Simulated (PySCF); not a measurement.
# SiF2 (SMILES F[Si]F) at B2PLYP/STO-6G

What is the energy change on altering one bond length of SiF2 at B2PLYP/STO-6G? The job is set up through a Python script.

The calculation is run with PySCF 2.14.0.

8 further runs of the same task are left out: 8 set aside as unsound or not needed.

## Step 1: Starting point

SiF2: 3 atoms, total charge 0, spin state singlet. SMILES: `F[Si]F`. Geometry: relaxed at PBE0-D4/def2-TZVP.

Bond lengths: F1–Si2 1.602 Å, Si2–F3 1.602 Å. Angles: F1–Si2–F3 100.6°.

## Step 2: A single-point energy at B2PLYP/STO-6G

input.py

```python
from pyscf import gto, dft, mp

system = gto.Mole()
system.atom = '''
F      0.314261     2.356111     0.433503
Si    -1.124198    -0.087683    -0.623799
F      0.809937    -2.268427     0.190295
'''
system.max_memory = 1860
system.charge = 0
system.unit = 'bohr'
system.verbose = 3
system.spin = 0
system.basis = 'sto-6g'
system.build()

mf = dft.RKS(system, xc='0.53*HF + 0.47*B88, 0.73*LYP')
mf.conv_tol = 1e-10
mf.grids.level = 5
mf.kernel()
if not mf.converged:
    mf = mf.newton().run(mf.mo_coeff, mf.mo_occ)

pt = mp.MP2(mf, frozen=7).run()
e_tot = mf.e_tot + 0.27 * pt.e_corr
print('PT2 part  %.8f' % (0.27 * pt.e_corr))
print('E(%s) = %.9f' % ('B2PLYP', e_tot))
```

Command:

```bash
$ OMP_NUM_THREADS=1 python input.py
```

The program printed:

```text
converged SCF energy = -486.697118345384
E(RMP2) = -486.8115640807  E_corr = -0.114445735316139
E(SCS-RMP2) = -486.810692997545  E_corr = -0.113574652161488
PT2 part  -0.03090035
E(B2PLYP) = -486.728018694
```

Wall time 2 s (1 thread of Intel Xeon 6975P-C (Granite Rapids), shared host); peak memory 0.19 GiB.

## Step 3: The distorted shape at the same level

calc.py

```python
from pyscf import gto, dft, mp

system = gto.Mole()
system.atom = [
    ('F', (-0.038387, 1.477585, 0.143246)),
    ('Si', (-0.799587, 0.184385, -0.416254)),
    ('F', (0.428600, -1.200400, 0.100700)),
]
system.charge = 0
system.verbose = 3
system.spin = 0
system.basis = 'sto-6g'
system.max_memory = 1860
system.build()

mf = dft.RKS(system, xc='0.53*HF + 0.47*B88, 0.73*LYP')
mf.conv_tol = 1e-10
mf.grids.level = 5
mf.kernel()
if not mf.converged:
    mf = mf.newton().run(mf.mo_coeff, mf.mo_occ)

pt = mp.MP2(mf, frozen=7).run()
e_final = mf.e_tot + 0.27 * pt.e_corr
print('PT2 part  %.8f' % (0.27 * pt.e_corr))
print('Final energy', e_final)
```

Command:

```bash
$ OMP_NUM_THREADS=1 python calc.py
```

The program printed:

```text
converged SCF energy = -486.653653081259
E(RMP2) = -486.787991902525  E_corr = -0.13433882126586
E(SCS-RMP2) = -486.789172218976  E_corr = -0.135519137717309
PT2 part  -0.03627148
Final energy -486.68992456300043
```

It took 2.2 s on 1 thread of Intel Xeon 6975P-C (Granite Rapids), shared host; peak memory 0.19 GiB.

## Step 4: What came out

At B2PLYP/STO-6G, 7 core orbitals frozen:

| quantity | value |
| --- | --- |
| first shape: total energy | -486.72802 Eh |
| first shape: dipole moment (SCF part) | 0.60 D |
| first shape: HOMO energy (SCF part's orbitals) | -4.79 eV |
| first shape: LUMO energy (SCF part's orbitals) | 4.28 eV |
| first shape: HOMO–LUMO gap (SCF part's orbitals) | 9.07 eV |
| distorted shape: total energy | -486.68992 Eh |
| distorted shape: dipole moment (SCF part) | 1.50 D |
| distorted shape: HOMO energy (SCF part's orbitals) | -4.77 eV |
| distorted shape: LUMO energy (SCF part's orbitals) | 3.42 eV |
| distorted shape: HOMO–LUMO gap (SCF part's orbitals) | 8.19 eV |
| energy change with the Si2–F3 bond stretched from 1.602 to 1.922 Å | 1.037 eV |

With the Si2–F3 bond stretched from 1.602 to 1.922 Å the energy rises by 1.04 eV (100 kJ/mol). The first shape isn't relaxed at this level, so the change isn't measured from a minimum. The minimal basis adds a large error of its own. Mulliken charges (first shape) run from -0.31 on F1 to +0.62 on Si2.
